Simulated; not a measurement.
Species: thiooxirane, C$_{2}$H$_{4}$S (charge 0, singlet). SMILES: C1CS1
Geometry: optimised at B3LYP-D3(BJ)/def2-TZVP.

Wanted: vertical triplet-singlet gap, E(triplet) - E(singlet), in eV. Terms: open shells spin-unrestricted; valence correlation only; each state is the SCF solution reached for its charge and spin; six Cartesian d functions in 6-31G* and its kin unless marked 5d; non-relativistic; no spin-orbit coupling; dispersion terms only where a functional's name holds one. First-principles rows: single points at B3LYP-D3(BJ) geometries. Levels can end on unlike triplets.

```csv
species,coefficient,"E at MP2/6-31G*, Eh","E at PBE/def2-TZVPD, Eh"
"charge 0, triplet",+1,-475.74448,-476.39230
"charge 0, singlet",-1,-475.92917,-476.54892
```

 1 Eh = 27.2114 eV.

Task: Compute it at each level from the table.

Result: 
- MP2/6-31G*: the sum of coefficient times E is 0.18469 Eh, or 5.026 eV. Result: 5.03 eV.
- PBE/def2-TZVPD: the sum of coefficient times E is 0.15662 Eh, or 4.262 eV. Result: 4.26 eV.
